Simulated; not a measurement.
CsCl-type TlCl was calculated with r²SCANh (plane waves, PAW).

Settings: plane-wave cutoff 600 eV, 6×6×6 k mesh, finite displacements, scalar-relativistic PAW data made under PBE.

Computed at the level's own relaxed cell.

Harmonic phonon frequencies (cm⁻¹; i marks an imaginary mode; at Γ without the LO shift):

| q point | frequencies |
|---|---|
| Γ | 0 0 0 45 45 45 |
| X | 12 12 71 87 87 167 |
| M | 10i 46 46 71 88 88 |
| R | 45 45 45 135 135 135 |

The only imaginary mode is the 10i at M. It is so small that this calculation alone doesn't settle whether the crystal is stable against that distortion; at Γ, X and R no mode is imaginary.
